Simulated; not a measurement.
Pulling on the N1–N2 bond in N2 (multiplicity 1 held). Energies count from the point at 1.091 Å.


R- and RO- levels are restricted; in cc, def2 and unpolarised 6-31G sets they are followed outwards from rest. U- levels take the lowest unrestricted solution at each point, which mixes spins at long bonds. Curves can end on different states.

Correlated levels freeze the cores.

Codes used: unnamed code (Gaussian basis) for Hartree–Fock, density functionals and correlated methods. Values without a source in brackets are computed.

Question: One of these levels gives 108.35 kcal/mol for the energy at R = 4.364 Å. Name it.
A. R-HF/cc-pVDZ
B. U-HF/cc-pVDZ
C. U-CCSD(T)/cc-pVDZ
D. R-CCSDT/cc-pVDZ

Answer: B, U-HF/cc-pVDZ. The others give 696.44 (R-HF/cc-pVDZ), 199.08 (U-CCSD(T)/cc-pVDZ), 83.12 (R-CCSDT/cc-pVDZ). The R-CCSDT value is so low because restricted coupled cluster breaks down and its curve turns over as the triple bond is pulled apart, which is a failure of the method and not the bond's true energy.

Doubts at one or more of the structures used: a restricted determinant that unrestricted orbitals would lower (R-HF/cc-pVDZ, R-CCSDT/cc-pVDZ); a spin-contaminated determinant (U-HF/cc-pVDZ, U-CCSD(T)/cc-pVDZ); other coupled-cluster roots lie near (R-CCSDT/cc-pVDZ); T1 above 0.05 (R-CCSDT/cc-pVDZ).

The program is a quantum-chemistry and plane-wave code.
